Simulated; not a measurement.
in.yaml

```yaml
crystal:
  periodic: [false, false, false]
  atoms:
    - {symbol: B, position_ang: [0.000000, 0.000000, 1.240020]}
    - {symbol: Be, position_ang: [0.000000, 0.000000, -1.584707]}
    - {symbol: H, position_ang: [0.000000, 1.512796, 2.238098]}
    - {symbol: H, position_ang: [0.000000, -1.512796, 2.238099]}
    - {symbol: H, position_ang: [0.000000, 0.000000, -3.607280]}
basis:
  gaussian: {orbitals: 6-31G}
magnetization: {spin_polarized: false}
correlation: {method: ccsdtqp, electrons: all}
```

```sh
$ dft run in.yaml --threads 1 --pin off --events-out ev --progress --plain --max-ram 2393MiB
```

Question: What does the program do with this input?

Answer: Refused. The input was made wrong on purpose (a method name that the input doesn't accept), so the run isn't a sound calculation of what was asked.
```
Error: YAML parse error: error: line 12 column 23: unknown variant `ccsdtqp`, expected one of mp2, rpa, ccsd, ccsd_t, bccd, bccd_t, ccsdt, ccsdt_q, ccsdt_q_b, ccsdtq, fci, sc_nevpt2, fic_nevpt4_sd, fic_mrcisd_q, fic_mrcisd_q_relaxed
  --> <input>:12:23
   |
10 |   gaussian: {orbitals: 6-31G}
11 | magnetization: {spin_polarized: false}
12 | correlation: {method: ccsdtqp, electrons: all}
   |                       ^ unknown variant `ccsdtqp`, expected one of mp2, rpa, ccsd, ccsd_t, bccd, bccd_t, ccsdt, ccsdt_q, ccsdt_q_b, ccsdtq, fci, sc_nevpt2, fic_nevpt4_sd, fic_mrcisd_q, fic_mrcisd_q_relaxed
```

Run time: the CCSD(T)/6-31G run behind this (5 atoms in its input) lasted 0.03 s of wall time on one thread of Arm Neoverse V1. The host was shared, so the time is rough. The program was a development build.
